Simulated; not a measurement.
in.yaml

```yaml
crystal:
  periodic: [false, false, false]
  atoms:
    - {symbol: Ge, position_ang: [0.000000, 0.000000, 0.000000]}
    - {symbol: N, position_ang: [0.000000, 0.000000, 2.126000]}
basis:
  gaussian: {orbitals: STO-3G, point_charges: [{charge: -1.00, position_ang: [4.571, -0.233, -0.668]}]}
total_charge: 1
magnetization: {spin_polarized: false}
hamiltonian: {xc: {name: PBE}}
correlation: {method: ccsd(t), electrons: valence}
output: {forces: true}
```

```sh
$ dft run in.yaml --threads 1 --pin off --events-out ev --progress --plain --max-ram 2393MiB
```

**Question.** One thing in this input was set wrong on purpose, beside settings that are merely unusual. What is the gravest fault, and what does the program do?

**Answer.** A method name that the input doesn't accept. How the run ends: refused.
```
Error: YAML parse error: error: line 11 column 23: unknown variant `ccsd(t)`, expected one of mp2, rpa, ccsd, ccsd_t, bccd, bccd_t, ccsdt, ccsdt_q, ccsdt_q_b, ccsdtq, fci, sc_nevpt2, fic_nevpt4_sd, fic_mrcisd_q, fic_mrcisd_q_relaxed
  --> <input>:11:23
   |
 9 | magnetization: {spin_polarized: false}
10 | hamiltonian: {xc: {name: PBE}}
11 | correlation: {method: ccsd(t), electrons: valence}
   |                       ^ unknown variant `ccsd(t)`, expected one of mp2, rpa, ccsd, ccsd_t, bccd, bccd_t, ccsdt, ccsdt_q, ccsdt_q_b, ccsdtq, fci, sc_nevpt2, fic_nevpt4_sd, fic_mrcisd_q, fic_mrcisd_q_relaxed
12 | output: {forces: true}
   |
```

Cost: the CCSD(T)/STO-3G run behind this (2 atoms in its input) lasted 0.03 s of wall time on one thread of Arm Neoverse V1. The host was shared with other jobs. The program was a development build.
